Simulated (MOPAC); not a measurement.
MOPAC input (PM6) for NH as a closed-shell singlet, an excited state (the ground state of NH is a triplet):

```
PM6 FORCE THERMO(298,298) PRECISE LET GEO-OK AUX(PRECISION=9) THREADS=1
HN

N     0.00000000 1    0.00000000 1   -0.10812942 1
H    -0.00000000 1   -0.00000000 1    0.88800957 1
```

From the last part of the output (MOPAC's "SYSTEM IS A GROUND STATE" means only that no vibration is imaginary; it says nothing of the electronic state):

```
     H    2   4.342160   4.342157

          HEAT OF FORMATION =     152.012509 KCALS/MOLE

          ZERO POINT ENERGY       4.002 KCAL/MOL

           NORMAL COORDINATE ANALYSIS (Total motion = 1 Angstrom)

   Root No.       1

                 1 Sig

                2799.7

           1   -0.0671
           2    0.0000
           3    0.0000
           4    0.9329
           5   -0.0000
           6   -0.0000

           MASS-WEIGHTED COORDINATE ANALYSIS (NORMAL COORDINATES)

   Root No.       1

                 1 Sig

                2799.7

           1   -0.2591
           2    0.0000
           3    0.0000
           4    0.9659
           5   -0.0000
           6   -0.0000

          DESCRIPTION OF VIBRATIONS

 VIBRATION          1    1Sig        ATOM PAIR     ENERGY CONTRIBUTION    RADIAL
 FREQUENCY          2799.68         N 1 -- H 2        +100.0% (100.0%)    100.0%
 TRANSITION DIPOLE   0.3714
 TRAVEL (Ang.)       0.1600
 REDUCED MASS        0.9402
 EFFECTIVE MASS      1.4108
 FORCE CONSTANT      4.3422

      SYMMETRY NUMBER FOR POINT-GROUP C*v =  1

          SYSTEM IS A GROUND STATE

 HN

          MOLECULE IS LINEAR

          THERE ARE  1 GENUINE VIBRATIONS IN THIS SYSTEM
          THIS THERMODYNAMICS CALCULATION IS LIMITED TO
          MOLECULES WHICH HAVE NO INTERNAL ROTATIONS

                    CALCULATED THERMODYNAMIC PROPERTIES
                                          *
   TEMP. (K)   PARTITION FUNCTION   H.O.F.    ENTHALPY  HEAT CAPACITY ENTROPY
                                   KCAL/MOL   CAL/MOLE    CAL/K/MOL  CAL/K/MOL

 298.00  VIB.     0.1000D+01                     0.0108     0.0005     0.0000
         ROT.     0.1146D+02                   592.1869     1.9872     6.8343
         INT.     0.1146D+02                   592.1977     1.9877     6.8343
         TRA.     0.5625D+26                  1480.4672     4.9680    34.0637
         TOT.                      152.013    2072.6648     6.9557    40.8980

   *: NOTE: HEATS OF FORMATION ARE RELATIVE TO THE
            ELEMENTS IN THEIR STANDARD STATE AT 298K
              (=  Standard Enthalpy of Formation).

            Hvib:  Zero-point energy is not included.
                   frequencies of less than zero cm-1 are not included.
            Hrot = (3/2)RT
            Htra = (3/2)RT + pV = (5/2)RT

            Heat capacity is Cp, not Cv

          For more information, see: HTTP://OpenMOPAC.net/Manual/thermochemistry.html

           FORCE CONSTANT IN CARTESIAN COORDINATES (Millidynes/A)

    ATOM   CHEMICAL       X               Y               Z
   NUMBER   SYMBOL  FORCE CONSTANT  FORCE CONSTANT  FORCE CONSTANT

      1       N        4.342159       -0.001626       -0.001626
      2       H        4.342160       -0.001626       -0.001626

 **********************
 *                    *
 * JOB ENDED NORMALLY *
 *                    *
 **********************

 == MOPAC DONE ==
```
